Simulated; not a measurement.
**Reading a saddle point**

A first-order saddle point of CH$_{7}$NSi, closed shell, PBE0-D4/def2-TZVP, with one imaginary mode of 926i cm⁻¹:

```json
{"atom": "Si1", "x (Å)": "-0.2022", "y (Å)": "-1.0931", "z (Å)": "-0.3087"}
{"atom": "H2", "x (Å)": "-0.0988", "y (Å)": "0.2818", "z (Å)": "-1.4024"}
{"atom": "H3", "x (Å)": "0.8635", "y (Å)": "-1.7624", "z (Å)": "-1.1255"}
{"atom": "H4", "x (Å)": "-0.2314", "y (Å)": "-2.1101", "z (Å)": "0.8319"}
{"atom": "H5", "x (Å)": "-1.6356", "y (Å)": "-1.0715", "z (Å)": "-0.7139"}
{"atom": "N6", "x (Å)": "-0.0100", "y (Å)": "0.3147", "z (Å)": "0.8369"}
{"atom": "C7", "x (Å)": "0.4327", "y (Å)": "1.3579", "z (Å)": "0.1865"}
{"atom": "H8", "x (Å)": "-0.5332", "y (Å)": "0.4396", "z (Å)": "1.6912"}
{"atom": "H9", "x (Å)": "1.2584", "y (Å)": "1.2785", "z (Å)": "-0.5006"}
{"atom": "H10", "x (Å)": "0.1567", "y (Å)": "2.3646", "z (Å)": "0.5045"}
```

Basis: def2-TZVPP and def2-QZVPP; cores frozen in the correlated methods. Extrapolation: Hartree–Fock as exp(−7.88 √X), correlation as X^−2.97.

Q: Which contacts change along the imaginary mode, and what lies on either side? (A judgement: the text doesn't fix the answer.)

A: Computed: The step is CH₃N ([CH2][NH]) + SiH₄ → CH₇NSi ([CH3][NH][SiH3]), with the molecules in contact on both sides. Shortening one way: Si1–N6, H2–C7; lengthening the same way: Si1–H2.
```json
{"pair": "Si1–N6", "one side (Å)": "3.02", "saddle (Å)": "1.83", "other side (Å)": "1.72"}
{"pair": "H2–C7", "one side (Å)": "3.09", "saddle (Å)": "1.99", "other side (Å)": "1.10"}
{"pair": "Si1–H2", "one side (Å)": "1.48", "saddle (Å)": "1.76", "other side (Å)": "3.28"}
```

Q: Which side is lower, and how far does the saddle lie above each? (To be estimated.)

A: By the calculation: The side with Si1–N6, H2–C7 short is lower by 1.597 eV; the saddle lies 3.749 eV above it and 2.151 eV above the other (CCSD(T) at an estimated basis limit (MP2 extrapolated from triple and quadruple zeta, plus CCSD(T) − MP2 in triple zeta); electronic energies).

No T1 diagnostic of these runs exceeds 0.024.

Labels in which every atom is bracketed show which atoms are joined, not bond orders.

For scale, one of the runs: CCSD(T)/def2-TZVPP, 202 basis functions, launched by `dft run in.yaml --threads 2 --pin off --events-out ev --progress --plain --max-ram 4352MiB`. Hardware: 2 CPU threads of an Arm Neoverse V2, shared host. Wall time 51 s; peak host memory 2.5 GiB.
